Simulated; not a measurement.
## A basis-limit estimate, worked out

An elementary step of C₃H₇F, singlet (C₃H₆ (C=CC) + HF → C₃H₆ (C=CC) + HF; bonds formed: H1–F7, C5–H6; bonds broken: H1–C2, H6–F7). “Start” is the structure reached by relaxing down from the saddle towards the reactants; PBE0-D4/def2-TZVP structures. The saddle:

H1  (0.333, 0.708, 0.999)
C2  (1.176, 0.469, 0.070)
C3  (0.375, -0.626, -0.288)
H4  (0.693, -1.611, 0.053)
C5  (-0.968, -0.478, -0.666)
H6  (-1.173, 0.043, 0.482)
F7  (-0.901, 0.830, 1.557)
H8  (2.179, 0.273, 0.433)
H9  (1.060, 1.387, -0.503)
H10  (-1.550, -1.373, -0.848)
H11  (-1.225, 0.379, -1.288)
(Å)

Computed with an electronic-structure code (basis: def2-TZVPP and def2-QZVPP); correlated methods freeze the cores.

Energies in eV:

| quantity | saddle | start |
| --- | --- | --- |
| Hartree–Fock, triple zeta (X = 3) | -5906.91950 | -5910.01104 |
| Hartree–Fock, quadruple zeta (X = 4) | -5907.19505 | -5910.28833 |
| MP2 correlation, X = 3 | -22.01178 | -21.32298 |
| MP2 correlation, X = 4 | -23.61612 | -22.90774 |
| CCSD(T) correlation, X = 3 | -23.71966 | -23.08135 |

Task: Work out the barrier at the basis limit: extrapolate Hartree–Fock as E(X) = E∞ + A exp(−7.88 √X) and the MP2 correlation as E(X) = E∞ + B X^−2.97 (the exponents that Neese and Valeev fitted for def2-TZVPP and QZVPP), then add CCSD(T) − MP2 in triple zeta.

Result: Each step is linear, so take the differences first (saddle − start): Hartree–Fock 3.09154 (X = 3) and 3.09328 (X = 4); MP2 correlation -0.68880 and -0.70838; CCSD(T) correlation -0.63831.
Two points give E∞ = E(4) + w [E(4) − E(3)], with w = 1/(exp(7.88 (2 − √3)) − 1) = 0.1377 for Hartree–Fock and w = 1/((4/3)^2.97 − 1) = 0.7407 for the correlation.
Hartree–Fock: 3.09328 + 0.1377 × 0.00174 = 3.0935 eV.
MP2 correlation: -0.70838 + 0.7407 × (-0.01958) = -0.7229 eV.
CCSD(T) − MP2: -0.63831 − (-0.68880) = 0.0505 eV.
Sum: 3.0935 + (-0.7229) + 0.0505 = 2.4211 eV, or 55.83 kcal/mol. Plain CCSD(T) in triple zeta gives 2.4532 eV, so the larger basis shifts the result by -0.0321 eV.

No T1 diagnostic of these runs exceeds 0.020.

For scale, one of the runs: CCSD(T)/def2-TZVPP, 222 basis functions, launched by `dft run in.yaml --threads 4 --pin off --events-out ev --progress --plain --max-ram 9574MiB`. The run took 81 s on 4 CPU threads of an Arm Neoverse V1 (shared host), with 3.8 GiB of host memory at its peak.
